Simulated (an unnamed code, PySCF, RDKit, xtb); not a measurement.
**CHBN+: from the formula to a structure**

Only the formula CHBN+ is given (charge +1). Aim: find the structure of lowest free energy at 298.15 K, then its properties.

The funnel: GFN2-xTB relaxations, single points with a density functional, relaxations at PBE0-D3(BJ)/def2-SVP, harmonic vibrations, and a last energy at a higher level. All values are calculated.

7 further runs of the same task are left out: 7 set aside as unsound or not needed.

## 1. Possible bonding patterns

All bonding patterns within simple valence rules are listed by program: one Lewis structure each, at most two rings and one unusual centre or charged pair. O–O, O–halogen and N–halogen bonds and N–N–N chains are not drawn. That gives 5 candidates, of which 1 could not be built in three dimensions.

```
label           SMILES     spin
 c002  [B+]=[N+]=[CH-]  singlet
 c031         [B+]=C=N  singlet
 c509   [BH+][N+]#[C-]  singlet
 c747         [BH+]C#N  singlet
```

Candidates are built by distance geometry, with a force field where one applies, in up to four conformers (letters a to d). 16 starts with atoms placed at random are added, to find patterns that the rules miss.

## 2. Search with GFN2-xTB

All 20 starts are relaxed the same way. One of them, c509a (enumerated, embedded by distance geometry), in full:

File start.xyz:

```xyz
4
c509a
C      2.522970     0.265245     0.413662
B     -0.016138    -0.922174     0.688705
N      1.482595    -0.251572     0.576633
H     -1.305712    -1.133567     0.887702
```

Command:

```console
$ xtb start.xyz --gfn 2 --opt --chrg 1
```

Output (excerpt; [...] marks lines left out):

```text
* xtb version 6.7.1
[...]
          :  # basis functions                  13          :
[...]
          :  # electrons                        12          :
[...]
          :  Hamiltonian                  GFN2-xTB          :
[...]
          :  net charge                          1          :
          :  unpaired electrons                  0          :
[...]
   *** convergence criteria satisfied after 19 iterations ***
[...]
   *** GEOMETRY OPTIMIZATION CONVERGED AFTER 12 ITERATIONS ***
[...]
   *** convergence criteria satisfied after 3 iterations ***
[...]
         ::                     SUMMARY                     ::
         :::::::::::::::::::::::::::::::::::::::::::::::::::::
         :: total energy              -6.165708983964 Eh    ::
         :: gradient norm              0.001566610421 Eh/a0 ::
         :: HOMO-LUMO gap              2.406958461222 eV    ::
         ::.................................................::
         :: SCC energy                -6.292376070913 Eh    ::
         :: -> isotropic ES            0.169028396149 Eh    ::
         :: -> anisotropic ES         -0.011886490391 Eh    ::
         :: -> anisotropic XC          0.014649724220 Eh    ::
         :: -> dispersion             -0.000951631899 Eh    ::
         :: repulsion energy           0.126667086950 Eh    ::
         :: add. restraining           0.000000000000 Eh    ::
         :: total charge               1.000000000000 e     ::
         :::::::::::::::::::::::::::::::::::::::::::::::::::::
[...]
         6        2.0000           -0.7628257             -20.7575 (HOMO)
         7                         -0.6743717             -18.3506 (LUMO)
[...]
     #   Z          covCN         q      C6AA      α(0)
     1   6 C        0.916     0.153    31.235     9.356
     2   5 B        1.789     0.468    31.069    11.744
     3   7 N        1.751     0.191    18.624     6.388
     4   1 H        0.942     0.188     1.162     1.685
[...]
     #   Z sym  total        # sym  WBO       # sym  WBO       # sym  WBO
 ---------------------------------------------------------------------------
     1   6 C    2.486 --     3 N    2.202     2 B    0.279
     2   5 B    2.847 --     3 N    1.609     4 H    0.958     1 C    0.279
     3   7 N    3.813 --     1 C    2.202     2 B    1.609
     4   1 H    0.965 --     2 B    0.958
 ---------------------------------------------------------------------------
[...]
molecular dipole:
                 x           y           z       tot (Debye)
 q only:        0.845      -1.158       1.265
   full:        0.577      -1.296       1.326       4.936
molecular quadrupole (traceless):
[...]
          | TOTAL ENERGY               -6.165708983964 Eh   |
          | GRADIENT NORM               0.001566610421 Eh/α |
          | HOMO-LUMO GAP               2.406958461222 eV   |
           -------------------------------------------------
[...]
```

## 3. The minima found

20 of the 20 relaxations converged; 12 ended on a minimum already found. 8 distinct structures remain:

| label | start | SMILES after | spin | energy (kcal/mol) |
| --- | --- | --- | --- | --- |
| c845 | random and drawn | [BH+][N+]#[C-] | singlet | 0.0 |
| c476 | random and drawn | [BH+]C#N | singlet | 8.3 |
| c886 | random | [BH+]C#N | singlet | 8.5 |
| c002a | drawn | [B+]=[N+]=[CH-] | singlet | 22.5 |
| c031a | drawn | [B+]=C=N | singlet | 35.7 |
| c546 | random | [b+]1[cH+][n-]1 | singlet | 41.4 |
| c676 | random | B1=C=[NH+]1 | singlet | 53.3 |
| c526 | random | [B][CH][N] ‡ | singlet | 87.1 |

‡ marks the bonded skeleton alone, with all bonds drawn single: no Lewis structure was assigned that passes a check against the bond lengths.

## 4. Second filter: single points

A choice of the minima (the low ones first, few conformers of a pattern, up to a cap) and the lowest that fell apart get a single point at r2SCAN-D4/def2-SVP on the tight-binding geometry, and one at HF/STO-3G for comparison. The lowest singlets are also tried as triplets at the same geometry (label ending in t). The first, c845:

File input.yaml:

```yaml
crystal:
  periodic: [false, false, false]
  atoms:
    - symbol: C
      position_ang: [-0.491421, 0.295095, 0.856345]
    - symbol: B
      position_ang: [0.558659, -0.657704, -1.205611]
    - symbol: "N"
      position_ang: [0.010029, -0.157888, -0.127423]
    - symbol: H
      position_ang: [1.043622, -1.100783, -2.161281]
basis:
  gaussian: {orbitals: def2-SVP}
total_charge: 1
hamiltonian: {xc: r2scan, dispersion: d4}
scf: {lower_state_search: off}
output: {orbitals: {seedname: orbitals}}
```

Command:

```console
$ dft run input.yaml --threads 1 --pin off --max-ram 2610MiB --events-out events.jsonl --progress --plain --runs-dir runs
```

Output (excerpt; [...] marks lines left out):

```text
Warning: RAYON_NUM_THREADS=1 ignored (pool sized by the plan → 1); use --threads N
Functional definition: r2SCAN
  name "r2SCAN"
[...]
542 factors; their error is unknown
[...]
mean field -3203.44186877 eV, -117.7243173063 hartree, gradient 5.6e-6 eV, S^2 0.000000; 0 other end points of the search recorded, 0 dependent functions left out
reference -3203.44187656 eV, -117.7243175926 hartree; 9, 9 occupied and 38, 38 virtual orbitals, 542 factors
Total energy: -3203.45087098 eV, -117.7246481315 hartree
Checks for a lower state left out: stability, starts, cluster_reference, orbital_swaps, neighbouring_geometries, increment
```

Wall time 1.6 s (1 thread of AMD EPYC (Zen 3), shared host).

Relative energies in kcal/mol, each column from its lowest structure that stays in one piece:

| label | SMILES | spin | GFN2-xTB | HF/STO-3G | r2SCAN-D4/def2-SVP |
| --- | --- | --- | --- | --- | --- |
| c845 | [BH+][N+]#[C-] | singlet | 0.0 | 0.0 | 0.0 |
| c476 | [BH+]C#N | singlet | 8.3 | 25.7 | 13.7 |
| c886 | [BH+]C#N | singlet | 8.5 | 26.3 | 14.0 |
| c002a | [B+]=[N+]=[CH-] | singlet | 22.5 | 68.4 | 46.6 |
| c845t | [BH+][N+]#[C-] | triplet | – | – | 62.9 |
| c476t | [BH+]C#N | triplet | – | – | 104.2 |

## 5. Refinement at PBE0-D3(BJ)/def2-SVP

3 candidates are relaxed at PBE0-D3(BJ)/def2-SVP (chosen among the lowest in one piece). The first, c845:

File input.yaml:

```yaml
crystal:
  periodic: [false, false, false]
  atoms:
    - {symbol: C, position_ang: [-0.491421, 0.295095, 0.856345]}
    - {symbol: B, position_ang: [0.558659, -0.657704, -1.205611]}
    - {symbol: "N", position_ang: [0.010029, -0.157888, -0.127423]}
    - {symbol: H, position_ang: [1.043622, -1.100783, -2.161281]}
basis:
  gaussian: {orbitals: def2-SVP}
total_charge: 1
hamiltonian: {xc: pbe0, dispersion: d3bj}
scf: {lower_state_search: "off"}
relax: {f_tol: 0.003}
```

Command:

```console
$ dft run input.yaml --threads 1 --pin off --max-ram 2610MiB --events-out events.jsonl --progress --plain --runs-dir runs
```

Output (excerpt; [...] marks lines left out):

```text
Warning: RAYON_NUM_THREADS=1 ignored (pool sized by the plan → 1); use --threads N
[...]
Functional definition: PBE0
  name "PBE0"
[...]
543 factors; integrals over basis functions are off by at most 1.9e-4 eV
[...]
mean field -3201.46829668 eV, -117.6517898700 hartree, gradient 2.0e-6 eV, S^2 0.000000; 0 other end points of the search recorded, 0 dependent functions left out
[...]
reference -3201.46831743 eV, -117.6517906324 hartree; 9, 9 occupied and 38, 38 virtual orbitals, 543 factors
relax step   1: F+E_penalty+E_count = -3201.51676550 eV  Δ(F+E_penalty+E_count) = +0.000e0 eV  max|allowed force component| = 1.915e0 eV/Å  Δτ_max = 0.0000 Å  (12 SCF iters, accepted)
[...]
relax step   3: F+E_penalty+E_count = -3201.55943382 eV  Δ(F+E_penalty+E_count) = -1.004e-3 eV  max|allowed force component| = 8.901e-3 eV/Å  Δτ_max = 0.0066 Å  (12 SCF iters, accepted)
[...]
relax step   4: F+E_penalty+E_count = -3201.55943633 eV  Δ(F+E_penalty+E_count) = -2.509e-6 eV  max|allowed force component| = 2.322e-3 eV/Å  Δτ_max = 0.0003 Å  (9 SCF iters, accepted)
Total energy: -3201.55945715 eV, -117.6551399552 hartree
Atom 0 at    -0.504222     0.307062     0.881798 Å, force     0.000947     0.001158    -0.000812 eV/Å
Atom 1 at     0.560465    -0.659743    -1.209791 Å, force    -0.000437     0.001187    -0.001118 eV/Å
Atom 2 at     0.006909    -0.155343    -0.121417 Å, force    -0.001154    -0.002322     0.001646 eV/Å
Atom 3 at     1.057736    -1.113256    -2.188560 Å, force     0.000645    -0.000022     0.000283 eV/Å
Dipole moment:     0.371464    -0.337818    -0.729922 e Å
Checks for a lower state left out: stability, starts, cluster_reference, orbital_swaps, neighbouring_geometries, increment
```

It took 7.2 s on 1 thread of AMD EPYC (Zen 3), shared host.

Energy change by step (eV): 0.0000, -0.0417, -0.0427, -0.0427.

After the run. Bond lengths: C1–N3 1.217 Å, B2–N3 1.321 Å, B2–H4 1.188 Å. Angles: C1–N3–B2 179.9°, N3–B2–H4 180.0°.

## 6. The relaxed candidates

```csv
label,spin,r2SCAN-D4/def2-SVP (kcal/mol),"PBE0-D3(BJ)/def2-SVP, relaxed (kcal/mol)",time,note
c845,singlet,0.0,0.0,7.2 s,
c886,singlet,14.0,15.7,11 s,same minimum as c476
c476,singlet,13.7,15.7,7.2 s,
```

c845: Bond lengths: C1–N3 1.217 Å, B2–N3 1.321 Å, B2–H4 1.188 Å. Angles: C1–N3–B2 179.9°, N3–B2–H4 180.0°.

c886: Bond lengths: C1–B2 1.457 Å, C1–N3 1.169 Å, B2–H4 1.191 Å. Angles: B2–C1–N3 180.0°, C1–B2–H4 180.0°.

c476: Bond lengths: C1–B2 1.457 Å, C1–N3 1.169 Å, B2–H4 1.191 Å. Angles: B2–C1–N3 179.9°, C1–B2–H4 180.0°.

## 7. Are they minima? Harmonic frequencies

The lowest few in one piece go on as finalists. Harmonic vibrations at PBE0-D3(BJ)/def2-SVP test each finalist and give the zero-point energy and the thermal terms. The first, c845:

File input.yaml:

```yaml
crystal:
  periodic: [false, false, false]
  atoms:
    - {symbol: C, position_ang: [0.000000, 0.000000, -1.870405]}
    - {symbol: B, position_ang: [0.000000, 0.000000, 0.667904]}
    - {symbol: "N", position_ang: [0.000000, 0.000000, -0.653232]}
    - {symbol: H, position_ang: [0.000000, 0.000000, 1.855734]}
basis:
  gaussian:
    orbitals: def2-SVP
total_charge: 1
hamiltonian:
  xc: {name: PBE0}
  dispersion: d3bj
scf:
  lower_state_search: "off"
phonons: {}
```

Command:

```console
$ dft run input.yaml --threads 1 --pin off --max-ram 2610MiB --events-out events.jsonl --progress --plain --runs-dir runs
```

Output (excerpt; [...] marks lines left out):

```text
Warning: RAYON_NUM_THREADS=1 ignored (pool sized by the plan → 1); use --threads N
Functional definition: PBE0
  name "PBE0"
[...]
543 factors; integrals over basis functions are off by at most 3.8e-4 eV
[...]
mean field -3201.51117426 eV, -117.6533655919 hartree, gradient 4.2e-6 eV, S^2 0.000000; 0 other end points of the search recorded, 0 dependent functions left out
[...]
reference -3201.51119508 eV, -117.6533663569 hartree; 9, 9 occupied and 38, 38 virtual orbitals, 543 factors
[...]
543 factors; integrals over basis functions are off by at most 3.8e-4 eV
[...]
mean field -3201.51117237 eV, -117.6533655224 hartree, gradient 1.4e-6 eV, S^2 0.000000; 0 other end points of the search recorded, 0 dependent functions left out
[...]
reference -3201.51119319 eV, -117.6533662874 hartree; 9, 9 occupied and 38, 38 virtual orbitals, 543 factors
[...]
543 factors; integrals over basis functions are off by at most 3.8e-4 eV
[...]
543 factors; integrals over basis functions are off by at most 3.7e-4 eV
mean field -3201.51108564 eV, -117.6533623351 hartree, gradient 1.7e-6 eV, S^2 0.000000; 0 other end points of the search recorded, 0 dependent functions left out
[...]
reference -3201.51110646 eV, -117.6533631002 hartree; 9, 9 occupied and 38, 38 virtual orbitals, 543 factors
Total energy: -3201.55945938 eV, -117.6551400374 hartree
Atom 0 at     0.000000     0.000000    -1.870405 Å, force     0.000000    -0.000000     0.000526 eV/Å
Atom 1 at     0.000000     0.000000     0.667904 Å, force     0.000000    -0.000000     0.000331 eV/Å
Atom 2 at     0.000000     0.000000    -0.653232 Å, force    -0.000000     0.000000    -0.000905 eV/Å
Atom 3 at     0.000000     0.000000     1.855734 Å, force     0.000000    -0.000000     0.000048 eV/Å
Dipole moment:    -0.000000    -0.000000     0.885943 e Å
Vibrations: 243.10 243.10 753.44 753.44 1282.85 2107.65 2859.93 cm⁻¹, zero-point energy 0.511033 eV
Checks for a lower state left out: stability, starts, cluster_reference, orbital_swaps, neighbouring_geometries, increment
```

It took 34 s on 1 thread of AMD EPYC (Zen 3), shared host.

## 8. Thermal terms of the finalists

At 298.15 K and 1 atm, ideal gas, rigid rotor and harmonic oscillator:

| label | SMILES | spin | point group | lowest mode (cm⁻¹) | zero-point (kcal/mol) | G − E (kcal/mol) |
| --- | --- | --- | --- | --- | --- | --- |
| c845 | [BH+][N+]#[C-] | singlet | C∞v | 243 | 11.8 | -1.9 |
| c476 | [BH+]C#N | singlet | C∞v | 246 | 11.8 | -1.9 |

## 9. The final energy

Each finalist gets a single point at CCSD(T)/def2-TZVPP.

c845, CCSD(T)/def2-TZVPP:

input.yaml: that of step 7 with these lines changed.

```diff
@@ -9,9 +9,6 @@
   gaussian:
-    orbitals: def2-SVP
+    orbitals: def2-TZVPP
 total_charge: 1
-hamiltonian:
-  xc: {name: PBE0}
-  dispersion: d3bj
-scf:
-  lower_state_search: "off"
-phonons: {}
+correlation:
+  method: ccsd_t
+  frozen_orbitals: {"N": 1, H: 0, C: 1, B: 1}
```

Command:

```console
$ dft run input.yaml --threads 1 --pin off --max-ram 2610MiB --events-out events.jsonl --progress --plain --runs-dir runs
```

Output (excerpt; [...] marks lines left out):

```text
Warning: RAYON_NUM_THREADS=1 ignored (pool sized by the plan → 1); use --threads N
Functional definition: HF
  name "HF"
[...]
664 factors; integrals over basis functions are off by at most 1.3e-3 eV
[...]
mean field -3191.30610793 eV, -117.2783363213 hartree, gradient 1.5e-6 eV, S^2 0.000000; 0 other end points of the search recorded, 0 dependent functions left out
3 core orbitals not correlated: weight in the atoms' cores, before any rotation towards them, 1.000 or more for the frozen orbitals, at most 0.000 for the correlated occupied ones
reference -3191.30610793 eV, -117.2783363213 hartree; 6, 6 occupied and 98, 98 virtual orbitals, 664 factors
second order -9.93943129 eV of doubles, -0.00000000 eV of singles
cycle   1  -10.03662995 eV  change   -9.7e-2 eV  update   9.1e-2
[...]
cycle   9  -10.47758324 eV  change   -9.5e-6 eV  update   9.4e-6
perturbative correction -0.56100885 eV, -0.0206166951 hartree
Total energy: -3202.34470002 eV, -117.6839970984 hartree
```

Wall time 6.3 s (1 thread of AMD EPYC (Zen 3), shared host); peak memory 0.33 GiB.

## 10. c476 at CCSD(T)/def2-TZVPP

File input.yaml:

```yaml
basis:
  gaussian: {orbitals: def2-TZVPP}
crystal:
  periodic: [false, false, false]
  atoms:
    - {symbol: C, position_ang: [0.000000, 0.000000, -0.733779]}
    - {symbol: B, position_ang: [0.000000, 0.000000, 0.722994]}
    - {symbol: N, position_ang: [0.000000, 0.000000, -1.903068]}
    - {symbol: H, position_ang: [0.000000, 0.000000, 1.913853]}
total_charge: 1
magnetization: {spin_polarized: false}
correlation: {method: ccsd_t, frozen_orbitals: {"N": 1, H: 0, C: 1, B: 1}}
```

Command:

```console
$ dft run input.yaml --threads 1 --pin off --max-ram 2610MiB --events-out events.jsonl --progress --plain --runs-dir runs
```

Output (excerpt; [...] marks lines left out):

```text
Warning: RAYON_NUM_THREADS=1 ignored (pool sized by the plan → 1); use --threads N
Functional definition: HF
  name "HF"
[...]
662 factors; integrals over basis functions are off by at most 1.3e-3 eV
[...]
mean field -3190.07263127 eV, -117.2330068904 hartree, gradient 1.5e-6 eV, S^2 0.000000; 0 other end points of the search recorded, 0 dependent functions left out; unrestricted orbitals would lower it
3 core orbitals not correlated: weight in the atoms' cores, before any rotation towards them, 1.000 or more for the frozen orbitals, at most 0.000 for the correlated occupied ones
reference -3190.07263127 eV, -117.2330068904 hartree; 6, 6 occupied and 98, 98 virtual orbitals, 662 factors
second order -10.91380140 eV of doubles, -0.00000000 eV of singles
cycle   1  -10.51451984 eV  change    4.0e-1 eV  update   1.1e-1
[...]
cycle  10  -11.08571706 eV  change    1.9e-6 eV  update   4.5e-6
perturbative correction -0.64984774 eV, -0.0238814639 hartree
Total energy: -3201.80819608 eV, -117.6642809422 hartree
```

Run time: 6.9 s. Hardware: 1 thread of AMD EPYC (Zen 3), shared host; peak memory 0.33 GiB.

For c476 the log finds that unrestricted Hartree-Fock orbitals lie lower, a sign to watch the closed-shell reference there.

## 11. Free energies and the winner

Energies in kcal/mol from c845; G adds the thermal terms to the CCSD(T)/def2-TZVPP energy. The columns left of the relaxed level are at the tight-binding geometries.

| label | SMILES | spin | GFN2-xTB | HF/STO-3G | r2SCAN-D4/def2-SVP | PBE0-D3(BJ)/def2-SVP | HF/def2-TZVPP | MP2/def2-TZVPP | CCSD(T)/def2-TZVPP | G | share at equilibrium | T1 |
| --- | --- | --- | --- | --- | --- | --- | --- | --- | --- | --- | --- | --- |
| c845 | [BH+][N+]#[C-] | singlet | 0.0 | 0.0 | 0.0 | 0.0 | 0.0 | 0.0 | 0.0 | 0.0 | 100.0 % | 0.016 |
| c476 | [BH+]C#N | singlet | 8.3 | 25.7 | 13.7 | 15.7 | 28.4 | 6.0 | 12.4 | 12.3 | < 0.1 % | 0.017 |

Lowest found: c845, `[BH+][N+]#[C-]`, a singlet of point group C∞v. Bond lengths: C1–N3 1.217 Å, B2–N3 1.321 Å, B2–H4 1.188 Å. Angles: C1–N3–B2 180.0°, N3–B2–H4 180.0°.

```xyz
4

C     0.0000    0.0000   -1.8704
B     0.0000    0.0000    0.6679
N     0.0000    0.0000   -0.6532
H     0.0000    0.0000    1.8557
```

## 12. Density, orbitals and dipole (PBE0/def2-TZVPD)

File input.yaml:

```yaml
crystal:
  periodic: [false, false, false]
  atoms:
    - {symbol: C, position_ang: [0.000000, 0.000000, -1.870405]}
    - {symbol: B, position_ang: [0.000000, 0.000000, 0.667904]}
    - {symbol: N, position_ang: [0.000000, 0.000000, -0.653232]}
    - {symbol: H, position_ang: [0.000000, 0.000000, 1.855734]}
basis:
  gaussian:
    orbitals: def2-TZVPD
total_charge: 1
hamiltonian:
  xc: pbe0
output:
  forces: true
  orbitals: {seedname: orbitals}
```

Command:

```console
$ dft run input.yaml --threads 1 --pin off --max-ram 2610MiB --events-out events.jsonl --progress --plain --runs-dir runs
```

Output (excerpt; [...] marks lines left out):

```text
Warning: RAYON_NUM_THREADS=1 ignored (pool sized by the plan → 1); use --threads N
Functional definition: PBE0
  name "PBE0"
[...]
569 factors; their error is unknown
[...]
mean field -3205.10469702 eV, -117.7854251177 hartree, gradient 3.8e-5 eV, S^2 0.000000; 0 other end points of the search recorded, 0 dependent functions left out
[...]
reference -3205.10472357 eV, -117.7854260930 hartree; 9, 9 occupied and 111, 111 virtual orbitals, 569 factors
Total energy: -3205.10472357 eV, -117.7854260930 hartree
Atom 0 at     0.000000     0.000000    -1.870405 Å, force    -0.000000     0.000000     0.581043 eV/Å
Atom 1 at     0.000000     0.000000     0.667904 Å, force    -0.000000     0.000000    -0.140466 eV/Å
Atom 2 at     0.000000     0.000000    -0.653232 Å, force     0.000000    -0.000000    -0.090853 eV/Å
Atom 3 at     0.000000     0.000000     1.855734 Å, force     0.000000     0.000000    -0.349725 eV/Å
Dipole moment:    -0.000000    -0.000000     0.883747 e Å
```

It took 3.9 s on 1 thread of AMD EPYC (Zen 3), shared host.

[end of part 1 of 2]
